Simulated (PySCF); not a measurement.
Gas-phase reaction: 2 t-C2H2Cl2 + 3 C3H8 → CCl4 + 4 C3H7 (i-propyl)

Energies from PySCF (xtb for GFN2), thermal terms from the rigid-rotor harmonic-oscillator model, ideal gas at 1 bar. † marks an energy on the PBE0/def2-TZVP geometry and frequencies; other levels use their own. MP2 freezes the core. Open shells (unrestricted): C3H7 (i-propyl) (multiplicity 2); the rest are closed-shell singlets. GFN2 has no spin-polarisation term. MP2 isn't extrapolated to the basis-set limit; its ΔH°(298 K) is 575.5 kJ in def2-SVP and 597.3 kJ in def2-TZVPP. The harmonic model lacks anharmonicity and excited electronic states, which grow with temperature; levels with a mode under 35 cm⁻¹ are left out. Internal rotation in C3H8, C3H7 (i-propyl) is treated as a harmonic vibration of one conformer, which makes the entropy rough.

ΔH° and ΔS° at 298 K: GFN2-xTB 713 kJ, 130 J/K; MP2/def2-SVP† 576 kJ, 100 J/K; PBE/def2-SVP 521 kJ, 100 J/K; r2SCAN/def2-TZVP† 476 kJ, 100 J/K; LDA/def2-TZVP† 579 kJ, 100 J/K.

Problem. With the heat capacities included, give log10 K (1 bar) at 500, 1400, 1600, 2000, 2500 K from GFN2-xTB, MP2/def2-SVP†, PBE/def2-SVP, r2SCAN/def2-TZVP†, LDA/def2-TZVP†.

Solution. 
```
T (K)  GFN2-xTB  MP2/def2-SVP†  PBE/def2-SVP  r2SCAN/def2-TZVP†  LDA/def2-TZVP†
-----  --------  -------------  ------------  -----------------  --------------
500       -67.5          -54.7         -49.1              -44.3           -55.1
1400      -18.8          -15.2         -13.2              -11.5           -15.4
1600      -15.4          -12.4         -10.7               -9.2           -12.6
2000      -10.6           -8.5          -7.2               -5.9            -8.6
2500       -6.7           -5.4          -4.3               -3.3            -5.5
```
